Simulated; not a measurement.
**Molecular dynamics of BH$_{6}$P**

The input (input.yaml):

```yaml
crystal:
  periodic: [false, false, false]
  atoms:
    - { symbol: B, position_ang: [-0.043398, -0.286288, 0.178926] }
    - { symbol: H, position_ang: [0.100438, 0.47827, 1.173525] }
    - { symbol: H, position_ang: [0.902211, -0.166004, -0.550868] }
    - { symbol: H, position_ang: [-1.204639, -0.189041, -0.127318] }
    - { symbol: P, position_ang: [-0.087578, -2.357519, 0.871222] }
    - { symbol: H, position_ang: [-0.243525, -2.621446, -0.518311] }
    - { symbol: H, position_ang: [1.323919, -2.577137, 0.838327] }
    - { symbol: H, position_ang: [0.149573, -0.703235, 1.376798] }
basis:
  gaussian: { orbitals: def2-SVP }
hamiltonian:
  xc: r2scan
  dispersion: d4
md:
  timestep: 0.5
  n_steps: 200
  ensemble: nve
  temperature: 300.0
  initial_velocities: maxwell_boltzmann
  seed: 11409
```

Run as:

```bash
$ dft run input.yaml --threads 2 --pin off --max-ram 3072MiB --backend cpu --events-out ev --progress --plain --runs-dir out
```

It starts at the highest image of a converged band. Of that band: The profile has 3 maxima (images 2, 5, 7) with wells between them (images 4, 6): this band takes more than one step, which may be the mechanism or a detour left from its start path. A vibrational analysis at the climbing image gives one clearly imaginary mode, 649i cm⁻¹: a first-order saddle point.

Output, in part (one step line in 4, the closing report, with atoms numbered from 0):

```
md step     0: t =     0.00 fs  T =   300.0 K  F+E_penalty+E_count = -10056.10580037 eV  E_kin = 0.232668 eV  conserved = -10055.87313237 eV  (25 SCF iters)
md step     4: t =     2.00 fs  T =   250.8 K  F+E_penalty+E_count = -10056.06722104 eV  E_kin = 0.194496 eV  conserved = -10055.87272458 eV  (28 SCF iters)
md step     8: t =     4.00 fs  T =   206.0 K  F+E_penalty+E_count = -10056.03221339 eV  E_kin = 0.159767 eV  conserved = -10055.87244673 eV  (28 SCF iters)
md step    12: t =     6.00 fs  T =   241.2 K  F+E_penalty+E_count = -10056.05990001 eV  E_kin = 0.187082 eV  conserved = -10055.87281830 eV  (28 SCF iters)
md step    16: t =     8.00 fs  T =   266.9 K  F+E_penalty+E_count = -10056.07988513 eV  E_kin = 0.206969 eV  conserved = -10055.87291614 eV  (28 SCF iters)
md step    20: t =    10.00 fs  T =   270.0 K  F+E_penalty+E_count = -10056.08190535 eV  E_kin = 0.209432 eV  conserved = -10055.87247380 eV  (28 SCF iters)
md step    24: t =    12.00 fs  T =   369.3 K  F+E_penalty+E_count = -10056.15913425 eV  E_kin = 0.286404 eV  conserved = -10055.87273067 eV  (27 SCF iters)
md step    28: t =    14.00 fs  T =   491.6 K  F+E_penalty+E_count = -10056.25457862 eV  E_kin = 0.381267 eV  conserved = -10055.87331136 eV  (28 SCF iters)
md step    32: t =    16.00 fs  T =   495.6 K  F+E_penalty+E_count = -10056.25712191 eV  E_kin = 0.384360 eV  conserved = -10055.87276152 eV  (27 SCF iters)
md step    36: t =    18.00 fs  T =   494.1 K  F+E_penalty+E_count = -10056.25609078 eV  E_kin = 0.383196 eV  conserved = -10055.87289498 eV  (26 SCF iters)
md step    40: t =    20.00 fs  T =   467.4 K  F+E_penalty+E_count = -10056.23546669 eV  E_kin = 0.362471 eV  conserved = -10055.87299572 eV  (27 SCF iters)
md step    44: t =    22.00 fs  T =   393.4 K  F+E_penalty+E_count = -10056.17802902 eV  E_kin = 0.305098 eV  conserved = -10055.87293089 eV  (27 SCF iters)
md step    48: t =    24.00 fs  T =   298.5 K  F+E_penalty+E_count = -10056.10411688 eV  E_kin = 0.231481 eV  conserved = -10055.87263587 eV  (27 SCF iters)
md step    52: t =    26.00 fs  T =   260.7 K  F+E_penalty+E_count = -10056.07479073 eV  E_kin = 0.202173 eV  conserved = -10055.87261807 eV  (27 SCF iters)
md step    56: t =    28.00 fs  T =   273.0 K  F+E_penalty+E_count = -10056.08486964 eV  E_kin = 0.211720 eV  conserved = -10055.87315013 eV  (28 SCF iters)
md step    60: t =    30.00 fs  T =   242.7 K  F+E_penalty+E_count = -10056.06075457 eV  E_kin = 0.188232 eV  conserved = -10055.87252218 eV  (28 SCF iters)
md step    64: t =    32.00 fs  T =   268.4 K  F+E_penalty+E_count = -10056.08105137 eV  E_kin = 0.208131 eV  conserved = -10055.87292054 eV  (27 SCF iters)
md step    68: t =    34.00 fs  T =   293.6 K  F+E_penalty+E_count = -10056.10042192 eV  E_kin = 0.227681 eV  conserved = -10055.87274074 eV  (28 SCF iters)
md step    72: t =    36.00 fs  T =   328.0 K  F+E_penalty+E_count = -10056.12756004 eV  E_kin = 0.254368 eV  conserved = -10055.87319210 eV  (28 SCF iters)
md step    76: t =    38.00 fs  T =   310.7 K  F+E_penalty+E_count = -10056.11339223 eV  E_kin = 0.240991 eV  conserved = -10055.87240121 eV  (28 SCF iters)
md step    80: t =    40.00 fs  T =   358.4 K  F+E_penalty+E_count = -10056.15109568 eV  E_kin = 0.277944 eV  conserved = -10055.87315173 eV  (28 SCF iters)
md step    84: t =    42.00 fs  T =   358.7 K  F+E_penalty+E_count = -10056.15095062 eV  E_kin = 0.278202 eV  conserved = -10055.87274838 eV  (27 SCF iters)
md step    88: t =    44.00 fs  T =   360.2 K  F+E_penalty+E_count = -10056.15248161 eV  E_kin = 0.279374 eV  conserved = -10055.87310748 eV  (27 SCF iters)
md step    92: t =    46.00 fs  T =   332.1 K  F+E_penalty+E_count = -10056.12999312 eV  E_kin = 0.257554 eV  conserved = -10055.87243953 eV  (28 SCF iters)
md step    96: t =    48.00 fs  T =   353.8 K  F+E_penalty+E_count = -10056.14766059 eV  E_kin = 0.274417 eV  conserved = -10055.87324379 eV  (28 SCF iters)
md step   100: t =    50.00 fs  T =   310.6 K  F+E_penalty+E_count = -10056.11353703 eV  E_kin = 0.240926 eV  conserved = -10055.87261053 eV  (27 SCF iters)
md step   104: t =    52.00 fs  T =   306.1 K  F+E_penalty+E_count = -10056.11040391 eV  E_kin = 0.237417 eV  conserved = -10055.87298702 eV  (28 SCF iters)
md step   108: t =    54.00 fs  T =   310.1 K  F+E_penalty+E_count = -10056.11301213 eV  E_kin = 0.240523 eV  conserved = -10055.87248936 eV  (28 SCF iters)
md step   112: t =    56.00 fs  T =   350.4 K  F+E_penalty+E_count = -10056.14504124 eV  E_kin = 0.271788 eV  conserved = -10055.87325294 eV  (27 SCF iters)
md step   116: t =    58.00 fs  T =   321.9 K  F+E_penalty+E_count = -10056.12210249 eV  E_kin = 0.249633 eV  conserved = -10055.87246961 eV  (27 SCF iters)
md step   120: t =    60.00 fs  T =   359.2 K  F+E_penalty+E_count = -10056.15169120 eV  E_kin = 0.278584 eV  conserved = -10055.87310725 eV  (27 SCF iters)
md step   124: t =    62.00 fs  T =   375.7 K  F+E_penalty+E_count = -10056.16413483 eV  E_kin = 0.291414 eV  conserved = -10055.87272056 eV  (26 SCF iters)
md step   128: t =    64.00 fs  T =   380.0 K  F+E_penalty+E_count = -10056.16782883 eV  E_kin = 0.294735 eV  conserved = -10055.87309350 eV  (25 SCF iters)
md step   132: t =    66.00 fs  T =   357.2 K  F+E_penalty+E_count = -10056.14940532 eV  E_kin = 0.277001 eV  conserved = -10055.87240399 eV  (28 SCF iters)
md step   136: t =    68.00 fs  T =   430.7 K  F+E_penalty+E_count = -10056.20721876 eV  E_kin = 0.334012 eV  conserved = -10055.87320658 eV  (28 SCF iters)
md step   140: t =    70.00 fs  T =   457.7 K  F+E_penalty+E_count = -10056.22800568 eV  E_kin = 0.355009 eV  conserved = -10055.87299669 eV  (27 SCF iters)
md step   144: t =    72.00 fs  T =   432.4 K  F+E_penalty+E_count = -10056.20815704 eV  E_kin = 0.335367 eV  conserved = -10055.87278990 eV  (27 SCF iters)
md step   148: t =    74.00 fs  T =   431.1 K  F+E_penalty+E_count = -10056.20706030 eV  E_kin = 0.334356 eV  conserved = -10055.87270431 eV  (27 SCF iters)
md step   152: t =    76.00 fs  T =   463.8 K  F+E_penalty+E_count = -10056.23289797 eV  E_kin = 0.359738 eV  conserved = -10055.87316020 eV  (27 SCF iters)
md step   156: t =    78.00 fs  T =   432.7 K  F+E_penalty+E_count = -10056.20857956 eV  E_kin = 0.335568 eV  conserved = -10055.87301171 eV  (27 SCF iters)
md step   160: t =    80.00 fs  T =   384.0 K  F+E_penalty+E_count = -10056.17032709 eV  E_kin = 0.297844 eV  conserved = -10055.87248286 eV  (28 SCF iters)
md step   164: t =    82.00 fs  T =   412.8 K  F+E_penalty+E_count = -10056.19326919 eV  E_kin = 0.320167 eV  conserved = -10055.87310220 eV  (28 SCF iters)
md step   168: t =    84.00 fs  T =   399.8 K  F+E_penalty+E_count = -10056.18277092 eV  E_kin = 0.310030 eV  conserved = -10055.87274045 eV  (28 SCF iters)
md step   172: t =    86.00 fs  T =   388.6 K  F+E_penalty+E_count = -10056.17431520 eV  E_kin = 0.301401 eV  conserved = -10055.87291371 eV  (28 SCF iters)
md step   176: t =    88.00 fs  T =   416.5 K  F+E_penalty+E_count = -10056.19558505 eV  E_kin = 0.323003 eV  conserved = -10055.87258217 eV  (27 SCF iters)
md step   180: t =    90.00 fs  T =   494.3 K  F+E_penalty+E_count = -10056.25674082 eV  E_kin = 0.383353 eV  conserved = -10055.87338809 eV  (26 SCF iters)
md step   184: t =    92.00 fs  T =   482.5 K  F+E_penalty+E_count = -10056.24654960 eV  E_kin = 0.374184 eV  conserved = -10055.87236576 eV  (27 SCF iters)
md step   188: t =    94.00 fs  T =   526.2 K  F+E_penalty+E_count = -10056.28128205 eV  E_kin = 0.408119 eV  conserved = -10055.87316261 eV  (28 SCF iters)
md step   192: t =    96.00 fs  T =   538.4 K  F+E_penalty+E_count = -10056.29045555 eV  E_kin = 0.417584 eV  conserved = -10055.87287131 eV  (28 SCF iters)
md step   196: t =    98.00 fs  T =   519.5 K  F+E_penalty+E_count = -10056.27617516 eV  E_kin = 0.402920 eV  conserved = -10055.87325517 eV  (28 SCF iters)
md step   200: t =   100.00 fs  T =   454.9 K  F+E_penalty+E_count = -10056.22510520 eV  E_kin = 0.352790 eV  conserved = -10055.87231538 eV  (24 SCF iters)
Total energy: -10056.22511525 eV, -369.5594566313 hartree
Atom 0 at     0.167035    -0.619393    -0.039859 Å, force    -0.574704    -0.458373    -0.060676 eV/Å
Atom 1 at    -0.688902     0.711795     2.826487 Å, force     0.795760    -0.531635     0.352416 eV/Å
Atom 2 at     1.259276    -0.251262    -0.453407 Å, force    -0.325490    -0.192841     0.418086 eV/Å
Atom 3 at    -0.804084     0.126260    -0.052986 Å, force     0.362031    -0.249621    -0.105917 eV/Å
Atom 4 at    -0.072942    -2.282089     0.828727 Å, force     2.024623     0.599876    -0.061471 eV/Å
Atom 5 at    -1.185631    -3.027518     0.500738 Å, force    -0.804602    -0.157240    -0.355838 eV/Å
Atom 6 at     1.007959    -3.174710     0.435785 Å, force    -0.674003     0.436126     0.123404 eV/Å
Atom 7 at    -1.267099     1.091315     2.587618 Å, force    -0.803615     0.553708    -0.310004 eV/Å
Dipole moment:    -0.054739    -0.188603    -0.084984 e Å
```

The run went to its last step. The conserved energy stayed within 0.11 meV per atom of its start (net change 0.1 meV per atom), so the integration is sound. The kinetic energy rose, since the run started high on the potential surface and went downhill. It ends in pieces (BH4P + H2), so much of that is their flight and rotation, not heat. A run of 0.1 ps of so small a system gives no equilibrium averages. The orbitals stay closed-shell, which can raise the energy where a bond breaks towards radicals; this wasn't checked here.

Between its relaxed ends the band would form B1–P5, H2–H8 and break B1–H2, P5–H8. These pairs go: B1–P5 2.18 → 1.89 Å, H2–H8 1.20 → 0.73 Å, B1–H2 1.26 → 3.27 Å, P5–H8 1.75 → 3.99 Å. In the last frame they stand as after the step (other bonds may differ from the relaxed reactants and products). Also parted: B1–H8 1.28 → 3.45 Å. It ends as BH4P + H2. Pairs count as bonded within 1.25 times the sum of covalent radii (0.12 Å more for H–H).

Last frame:

```xyz
8
Properties=species:S:1:pos:R:3
B 0.167 -0.619 -0.040
H -0.689 0.712 2.826
H 1.259 -0.251 -0.453
H -0.804 0.126 -0.053
P -0.073 -2.282 0.829
H -1.186 -3.027 0.501
H 1.008 -3.175 0.436
H -1.267 1.091 2.588
```

The run took 3.4 min on 2 threads of Intel(R) Xeon(R) Platinum 8259CL CPU @ 2.50GHz (Skylake/Cascade Lake), on a shared host, peak memory 0.14 GiB.
